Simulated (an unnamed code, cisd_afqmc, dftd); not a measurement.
Reaction: NH3 (SMILES N) → NH3+ (parent SMILES N, doublet) + e-
Each species at its own B3LYP-D3(BJ)/def2-TZVP minimum (unnamed code).

Quantity: adiabatic ionisation energy (0 K, harmonic B3LYP-D3(BJ) zero-point energies), in eV. Open shells are spin-unrestricted; no spin-orbit coupling. Cores are frozen in correlated methods. Rows without X2C or -DK are non-relativistic. AFQMC is phaseless with a CISD trial state; ± is one standard error, without the phaseless bias. Outlying blocks are dropped, and bars are widened where a walk drifts. Over all cases where full CI ran beside it in this data, AFQMC minus full CI had a median of +0.1 mEh and passed +0.4 mEh in a tenth of the cases. CBS(X,Y): correlation extrapolated as X^-3, Hartree-Fock from the larger set (Q,5: extrapolated as (X+1)exp(-9√X)). A bracket is a step between two methods taken in the basis named. The functionals are non-relativistic, so their misses hold any scalar relativity. Double hybrids freeze cores in their MP2 part. 'core' is core correlation in cc-pwCVTZ, 'X2C' scalar relativity in cc-pVTZ-DK, both at CCSD(T).

Measured: 10.07 eV (CCCBDB table in ASE).

| level | program | adiabatic ionisation energy (eV) | error against that value |
|---|---|---|---|
| HF/cc-pVDZ | unnamed code | 8.40 | -1.67 |
| HF/cc-pVTZ | unnamed code | 8.52 | -1.55 |
| HF/cc-pVQZ | unnamed code | 8.56 | -1.51 |
| CAM-B3LYP/def2-TZVPD | unnamed code | 10.16 | 0.09 |
| wB97M-V/def2-TZVPD | unnamed code | 10.12 | 0.05 |
| B2PLYP-D4/def2-TZVPD | unnamed code + dftd4 | 10.07 | 0.00 |
| MP2/CBS(cc-pVTZ,cc-pVQZ) | unnamed code | 10.28 | 0.21 |
| CCSD/cc-pVTZ | unnamed code | 9.88 | -0.19 |
| CCSD/CBS(cc-pVQZ,cc-pV5Z) | unnamed code | 10.08 | 0.01 |
| CCSD(T)/cc-pV5Z | unnamed code | 10.15 | 0.08 |
| CCSD(T)/CBS(cc-pVQZ,cc-pV5Z) | unnamed code | 10.19 | 0.12 |
| CCSDT(Q)/cc-pVDZ | unnamed code | 9.52 | -0.55 |
| CCSDT(Q)/cc-pVQZ | unnamed code | 10.09 | 0.02 |
| CCSDTQ/cc-pVDZ | unnamed code | 9.52 | -0.55 |
| AFQMC/CISD/cc-pVTZ | cisd_afqmc | 9.98 ± 0.01 | -0.09 |
| CCSD(T)/CBS(cc-pVQZ,cc-pV5Z) + [CCSDT(Q) - CCSD(T)]/cc-pVDZ + core + X2C | unnamed code | 10.20 | 0.13 |
| CCSD(T)/CBS(cc-pVQZ,cc-pV5Z) + [CCSDT(Q) - CCSD(T)]/cc-pVQZ + [CCSDTQ - CCSDT(Q)]/cc-pVDZ + core + X2C | unnamed code | 10.19 | 0.12 |

The highest level lies far from the tabulated value, which was not checked at its source: another state or conformer, missing terms or a fault of the table are possible.
